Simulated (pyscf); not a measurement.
Elementary routes open to `[O]=[Si]([OH])[F]` + `[OH2]` in the gas phase (singlet surface):
A. `[OH][Si]([OH])([OH])[F]` (H–O broken; O–Si, H–O formed)
B. `[O]=[Si]([OH])[OH]` + `[FH]` (F–Si, H–O broken; O–Si, F–H formed)

Optimised with ωB97X-D3(BJ)/def2-SVP in PySCF. Correlated levels are frozen-core, on RHF or UHF. ΔMP2 is the change of the MP2 total energy from the triple- to the quadruple-zeta basis.

**Question.** Rank the routes by free-energy barrier at 900 K, lowest first, for CCSD(T)/def2-TZVPP + ΔMP2(QZVPP) energies (ideal gas, 1 atm, RRHO with modes under 100 cm⁻¹ raised to 100, one conformer, R ln 2 for chiral ones without a mode under 150 cm⁻¹).

**Answer.** A (43.6 kJ/mol), B (148.1 kJ/mol)

Route A is the fastest of these, ahead of the next by 104.5 kJ/mol. The most stable products are those of A (ΔG = -191.7 kJ/mol), so kinetics and thermodynamics agree. At 298 K A is still the fastest. A: On the reactant side the descent ends in an adduct with a O–Si contact, 120.6 kJ/mol under the separated species and 15.1 kJ/mol under the saddle at ωB97X-D3(BJ)/def2-TZVP. B: On the reactant side the descent ends in an adduct with a O–Si contact, 111.9 kJ/mol under the separated species and 117.2 kJ/mol under the saddle at ωB97X-D3(BJ)/def2-TZVP. On the product side the descent ends in an adduct with a F–Si contact, 15.0 kJ/mol under the separated species and 15.5 kJ/mol under the saddle at ωB97X-D3(BJ)/def2-TZVP. Only these routes are compared; each barrier is that of the saddle found, and lower ones may exist. The CCSD(T) − MP2 part came from the unnamed code, without density fitting, on the same reference.
